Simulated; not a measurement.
A nudged elastic band was laid between two geometries of H2O + H4OSi (9 atoms, charge 0, multiplicity 1).

Method: RKS PBE0-D4/6-31G*.

```
movable images  : 5
climbing image  : yes
spring          : 5.0 eV/Å²
optimiser       : quadratic models (default)
start path      : through a guess of the saddle point
force threshold : 0.03 eV/Å
iteration limit : 60
end points      : relaxed
```

Initial state:

```xyz
9
Properties=species:S:1:pos:R:3
Si -0.126 0.170 0.034
H 0.050 0.598 1.444
H 1.149 0.235 -0.719
H -1.078 1.131 -0.610
O -0.875 -1.337 -0.050
H -1.649 -1.351 -0.624
O 1.414 -1.955 1.145
H 0.639 -2.329 0.695
H 1.157 -1.951 2.076
```

Final state:

```xyz
9
Properties=species:S:1:pos:R:3
Si 0.254 -0.295 -0.649
H -0.572 -1.385 3.139
H 0.723 -0.620 -2.019
H 0.070 1.163 -0.437
O -1.168 -1.133 -0.512
H -1.660 -0.984 0.305
O 1.378 -0.714 0.500
H 1.718 -1.615 0.437
H -0.062 -1.206 2.626
```

Problem. Which bonds break or form, and what moves?

Solution. Bonds broken: Si1–H2, O7–H9. Bonds formed: Si1–O7, H2–H9. H2O + H4OSi becomes H2 + H4O2Si.

Problem. Give the energies along the band, and the barrier.

Solution. The forces met the threshold. The highest image is number 2 of 0 to 6, 35.8 kcal/mol above the first end and 52.9 kcal/mol above the last; the last end lies 17.1 kcal/mol below the first. Neighbouring images differ by up to 1.7 eV, so the band resolves the path poorly. A vibrational analysis at the climbing image gives one clearly imaginary mode, 1246i cm⁻¹: a first-order saddle point. The orbitals stay closed-shell, which can raise the energy where a bond breaks towards radicals; this wasn't checked here.

```tsv
image	path coordinate (Å)	energy (kcal/mol)	Si1–H2 (Å)	O7–H9 (Å)	Si1–O7 (Å)
0	0.00	0.0	1.48	0.97	2.85
1	1.89	6.5	1.49	0.97	3.09
2	3.78	35.8	1.82	1.13	1.88
3	4.57	-2.7	2.39	1.77	1.69
4	5.36	-15.6	3.10	2.23	1.66
5	6.15	-17.0	3.79	2.59	1.66
6	6.94	-17.1	4.03	2.61	1.66
```

Problem. What is the geometry of the highest image?

Solution. 
```xyz
9
Properties=species:S:1:pos:R:3:forces:R:3
Si 0.071 -0.321 -0.057 -0.02 0.01 -0.02
H -0.626 -0.596 1.604 0.00 -0.01 0.00
H 0.968 -0.476 -1.243 0.00 0.00 0.00
H 0.012 1.139 0.202 0.00 0.00 0.00
O -1.229 -1.163 -0.667 0.01 0.00 0.00
H -1.951 -1.234 -0.029 0.00 0.00 0.00
O 1.359 -1.093 1.070 0.03 -0.01 0.00
H 1.648 -1.981 0.800 0.00 0.00 0.00
H 0.428 -1.064 1.710 -0.01 0.00 0.01
```

The band took 29 iterations and of the order of 5 core-minutes.

The run took 4.7 min on 1 thread of Arm Neoverse V2 (shared host), peak memory 0.12 GiB.
